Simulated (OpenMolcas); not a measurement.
**C3H2N (SMILES C=[C]C#N), run twice**

Wanted: a single-point energy of C3H2N, UHF/ANO-R1 (sfX2C, Cholesky decomposition, electric field 0.005 a.u., field axis y).

The results are computed with OpenMolcas 26.06.

## 1. The structure to begin with

C3H2N: 6 atoms, total charge 0, spin state doublet. As SMILES, `C=[C]C#N`. The coordinates come from a GFN2-xTB relaxation.

Bond lengths: C1–C2 1.291 Å, C2–C3 1.320 Å, C3–N4 1.169 Å, C1–H5 1.084 Å, C1–H6 1.083 Å. Angles: C1–C2–C3 179.3°, C2–C3–N4 179.8°, C2–C1–H5 122.4°, C2–C1–H6 122.4°, H5–C1–H6 115.2°.

## 2. Try one

The input, job.input:

```
* C3H2N Hartree-Fock

&GATEWAY
 Coord
 6
 angstrom
 C       -0.514710       0.908720      -0.300050
 C        0.101690      -0.166300       0.061120
 C        0.723570      -1.274050       0.421020
 N        1.275170      -2.252820       0.743190
 H       -1.193160       0.933220      -1.145090
 H       -0.392560       1.851220       0.219800
 Basis
 ANO-R1
 Group
 NoSym

&SEWARD
 Medium

&FFPT
 Dipole
 Y -0.005

&SCF
 UHF
 Charge
 -1
 Spin
 2
 PrOrbitals
 1 1
```

On the command line:

```bash
$ export MOLCAS_MEM=1860
$ pymolcas job.input > job.log
```

Log:

```text
--- Start Module: gateway ---

                                              &GATEWAY

                       available to each process: 1.9 GB of memory, 1 thread

++    Symmetry information:
      ---------------------

                    Character Table for C1

                             E
                    a        1  x, y, xy, Rz, z, xz, Ry, yz, Rx, I
--

++    Basis set information:
      ----------------------

      Basis set label: C.ANO-R...3S2P1D.

      Electronic valence basis set:
      ------------------
      Associated Effective Charge   6.000000 au
      Associated Actual Charge      6.000000 au
      Nuclear Model: Finite nucleus - Gaussian distribution
        Gaussian exponent, Xi/bohr**(-2):  6.80775E+08

      Shell  nPrim  nBasis  Cartesian Spherical Contaminant
         s      12       3        X
         p       7       2        X
         d       3       1                 X

      Basis set label: N.ANO-R...3S2P1D.

      Electronic valence basis set:
      ------------------
      Associated Effective Charge   7.000000 au
      Associated Actual Charge      7.000000 au
      Nuclear Model: Finite nucleus - Gaussian distribution
        Gaussian exponent, Xi/bohr**(-2):  6.28656E+08

[... 112 lines left out ...]
--- Start Module: ffpt ---

                                               &FFPT

                       available to each process: 1.9 GB of memory, 1 thread

      Header of the ONEINT file:
      --------------------------

      Cartesian coordinates in angstrom:
      -----------------------------------------------------
      No.  Label        X            Y            Z
      -----------------------------------------------------
       1   C1        -0.51471000   0.90872000  -0.30005000
       2   C2         0.10169000  -0.16630000   0.06112000
       3   C3         0.72357000  -1.27405000   0.42102000
       4   N4         1.27517000  -2.25282000   0.74319000
       5   H5        -1.19316000   0.93322000  -1.14509000
       6   H6        -0.39256000   1.85122000   0.21980000
      -----------------------------------------------------
      Nuclear repulsion energy =   83.08045656

      The following tasks will be executed:
      -------------------------------------

      FFPT    DIPO    COMP    COMP0   Y= -0.005000

--- Stop Module: ffpt /rc=_RC_ALL_IS_WELL_ ---

--- Start Module: scf ---

                                                &SCF

                       available to each process: 1.9 GB of memory, 1 thread

 ###############################################################################
 ###############################################################################
 ###    ERROR: Input error!                                                  ###
 ###    zSpin inconsistent with number of electrons                          ###
 ###############################################################################

--- Stop Module: scf /rc=-6 ---

.########################.
.# Non-zero return code #.
.########################.

    Timing: Wall=5.19 User=4.78 System=0.40
```

Wall time 5.7 s (1 thread of Intel Xeon Platinum 8275CL at 3.00GHz (Skylake/Cascade Lake), shared host); peak memory 0.25 GiB.

## 3. Reading the log

The job stopped with an error part of the way.

The fault: the electron count doesn't fit the spin or reference typed: an even count needs an odd multiplicity, an odd count an even one. To mend it: change of charge default in place of -1.

## 4. Try two

The input, job.input:

```
* C3H2N Hartree-Fock
>>> EXPORT MOLCAS_PRINT=2
&GATEWAY
Coord
6
angstrom
C       -0.514710       0.908720      -0.300050
C        0.101690      -0.166300       0.061120
C        0.723570      -1.274050       0.421020
N        1.275170      -2.252820       0.743190
H       -1.193160       0.933220      -1.145090
H       -0.392560       1.851220       0.219800
Basis=ANO-R1
Group=NoSym
&SEWARD
Medium
&FFPT
Dipole
Y -0.005
&SCF
UHF
Spin=2
PrOrbitals=1
```

On the command line:

```bash
$ export MOLCAS_MEM=1860
$ pymolcas job.input > job.log
```

Log:

```text
--- Start Module: gateway ---

                                              &GATEWAY

                       available to each process: 1.9 GB of memory, 1 thread

++    Symmetry information:
      ---------------------

                    Character Table for C1

                             E
                    a        1  x, y, xy, Rz, z, xz, Ry, yz, Rx, I
--

++    Basis set information:
      ----------------------

      Basis set label: C.ANO-R...3S2P1D.

      Electronic valence basis set:
      ------------------
      Associated Effective Charge   6.000000 au
      Associated Actual Charge      6.000000 au
      Nuclear Model: Finite nucleus - Gaussian distribution
        Gaussian exponent, Xi/bohr**(-2):  6.80775E+08

      Shell  nPrim  nBasis  Cartesian Spherical Contaminant
         s      12       3        X
         p       7       2        X
         d       3       1                 X

      Basis set label: N.ANO-R...3S2P1D.

      Electronic valence basis set:
      ------------------
      Associated Effective Charge   7.000000 au
      Associated Actual Charge      7.000000 au
      Nuclear Model: Finite nucleus - Gaussian distribution
        Gaussian exponent, Xi/bohr**(-2):  6.28656E+08

[... 132 lines left out ...]
      Nuclear repulsion energy =   83.08045656
[... 30 lines left out ...]
      Nuclear repulsion energy =   83.06105281
[... 45 lines left out ...]
++ Convergence information
                               UHF SCF        iterations: Energy and convergence statistics
[... 24 lines left out ...]
       Convergence after  20 Iterations
[... 3 lines left out ...]
 *                                             SCF/KS-DFT Program, Final results                                             *
 *                                                       Final Results                                                       *
[... 134 lines left out ...]
      Title: Natural orbitals
[... 38 lines left out ...]
          Orbital           51        52        53        54        55        56        57        58        59        60
          Energy            2.2614    1.2565    1.8536    1.6747    2.1703    1.4142    2.0249    2.0178    1.8829    2.6653
          Occ. No.          0.0000    0.0000    0.0000    0.0000    0.0000    0.0000    0.0000    0.0000    0.0000    0.0000

[... 65 lines of this table left out ...]
       66 H6     2pz        0.2927    0.1099   -0.4414    0.2819    0.1536   -0.2188    0.1144    0.1249   -0.3296   -0.1541

          Orbital           61        62        63        64
          Energy            1.9714    3.0181    3.6740    2.2926
          Occ. No.          0.0000    0.0000    0.0000    0.0000

[... 65 lines of this table left out ...]
       66 H6     2pz       -0.2612   -0.4053    0.3437   -0.4181
--

++    Molecular properties:
      ---------------------

      Charge (e):
                      =   -0.0000
      Dipole Moment (debye):
      Origin of the operator (angstrom)=    0.3842   -0.6751    0.2241
                   X= -1.9986E+00               Y=  3.7822E+00               Z= -1.1572E+00           Total=  4.4315E+00
      Quadrupole Moment (debye*angstrom):
      Origin of the operator (angstrom)=    0.3842   -0.6751    0.2241
                  XX= -2.3302E+01              XY=  4.5284E-01              XZ=  5.6555E-01              YY= -2.3172E+01
                  YZ=  7.4134E-01              ZZ= -2.2611E+01
      In traceless form (debye*angstrom)
                  XX= -4.1051E-01              XY=  6.7925E-01              XZ=  8.4833E-01              YY= -2.1531E-01
                  YZ=  1.1120E+00              ZZ=  6.2582E-01
--

--- Stop Module: scf /rc=_RC_ALL_IS_WELL_ ---
--- Module scf spent 4 seconds ---

.##################.
.# Happy landing! #.
.##################.

    Timing: Wall=9.32 User=8.64 System=0.67
```

Wall time 9.6 s (1 thread of Intel Xeon Platinum 8275CL at 3.00GHz (Skylake/Cascade Lake), shared host); peak memory 0.24 GiB.

## 5. Summary of results

At UHF/ANO-R1 (sfX2C, Cholesky decomposition, electric field 0.005 a.u., field axis y):

| quantity | value |
| --- | --- |
| total energy | -169.26080 Eh |
| dipole moment | 4.43 D |
| ⟨S²⟩ | 1.356 |

What this shows: ⟨S²⟩ is 1.36 where a pure doublet has 0.75: the reference is spin-contaminated. Mulliken charges run from -0.20 on N4 to +0.17 on C2; they depend strongly on the basis.
